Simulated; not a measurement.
Job for the program: R-r2SCAN/def2-TZVPPD on C2H6 (SMILES CC). Files ending in .json are basis or fitting sets from the Basis Set Exchange.

Input:
```yaml
crystal:
  periodic: [false, false, false]
  atoms:
    - {symbol: C, position_ang: [-0.21803423, -0.63232953, 3.50051021]}
    - {symbol: C, position_ang: [0.22950221, 0.73351076, 4.01293300]}
    - {symbol: H, position_ang: [-0.45587016, -1.30968392, 4.32301690]}
    - {symbol: H, position_ang: [0.56218802, -1.10994726, 2.90367187]}
    - {symbol: H, position_ang: [-1.11263037, -0.55222297, 2.87893706]}
    - {symbol: H, position_ang: [-0.55086223, 1.20543596, 4.61314170]}
    - {symbol: H, position_ang: [0.46692212, 1.40734097, 3.18818947]}
    - {symbol: H, position_ang: [1.12007892, 0.64829358, 4.63865510]}
basis:
  gaussian:
    orbitals: def2-TZVPPD.json
hamiltonian:
  xc: {name: r2SCAN}
scf: {lower_state_search: off}
```

It printed:

```
WARN dft: RAYON_NUM_THREADS=2 ignored (pool sized by the plan → 2); use --threads N
Functional definition: r2SCAN
these checks for a lower state are left out or cut short: stability, starts, cluster_reference, orbital_swaps, neighbouring_geometries, increment
integrals: 0.05 GiB planned
702 factors; their error is unknown
mean field: 0.61 GiB planned
mean field evaluation 1: about -2162.5100 eV, gradient 6.2e1 eV
mean field evaluation 2: about -2154.9602 eV, gradient 7.9e1 eV
mean field evaluation 4: about -2171.5049 eV, gradient 1.1e0 eV
mean field evaluation 8: about -2171.4755 eV, gradient 6.4e-1 eV
mean field evaluation 16: about -2171.4760 eV, gradient 3.1e-5 eV
mean field -2171.47601101 eV, -79.8002715253 hartree, gradient 2.7e-6 eV, S^2 0.000000; 0 other end points of the search recorded, 0 dependent functions left out
reference -2171.47602085 eV, -79.8002718870 hartree; 9, 9 occupied and 167, 167 virtual orbitals, 702 factors
Total energy: -2171.47602085 eV, -79.8002718870 hartree
Checks for a lower state left out: stability, starts, cluster_reference, orbital_swaps, neighbouring_geometries, increment
```

The calculation finished and met its thresholds.

Cost: very roughly 3 core-seconds.
